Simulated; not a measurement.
Compare A (`C#CC(N)C=C`) with its isomer B (`Cn1cccc1`).

Program: an electronic-structure code. Geometries: PBE0-D4/def2-TZVP. ΔE: electronic, gas phase. CCSD(T)/CBS is the MP2 limit (def2-TZVPP, def2-QZVPP) plus CCSD(T) − MP2 in def2-TZVPP, frozen cores. Functionals use def2-TZVPP. B3LYP here is the variant with VWN-RPA as its local correlation; programs differ in this. Each species was taken in one conformer, which may not be the lowest.

Question: Which is lower in electronic energy at CCSD(T)/CBS, and by how much? (Estimate.)

Answer: The calculation gave: B, by 50.1 kcal/mol.

Question: Give E(B) − E(A) in kcal/mol with B2PLYP, r2SCAN-D4, B3LYP, MP2/def2-TZVPP, PBE0-D4, B3LYP-D4, HF/def2-TZVPP. (Best estimate.)

Answer: the program gave: B2PLYP -52.4, r2SCAN-D4 -58.7, B3LYP -52.5, MP2/def2-TZVPP -55.6, PBE0-D4 -60.5, B3LYP-D4 -53.7, HF/def2-TZVPP -45.3. None reverses the order clearly.

Largest T1 diagnostic: 0.011.

From PBE to PBE0 (25 % exact exchange), in def2-TZVPP and without D4, E(B) − E(A) moves by −1.5 kcal/mol. In def2-TZVPP, CCSD(T) changes the Hartree–Fock value by −5.0 kcal/mol (the triples alone add −1.3 kcal/mol) and MP2 changes it by −10.3 kcal/mol.

Wall times of runs on species here (13 atoms): PBE0-D4/def2-TZVPP single point (2 runs), 3 to 3.1 s each; CCSD(T)/def2-TZVPP single point (2 runs), 4.4 to 4.8 min each. They ran on 4 threads of Arm Neoverse V1 or Arm Neoverse V2. The hosts were shared, so the times are rough. The program was a development build.
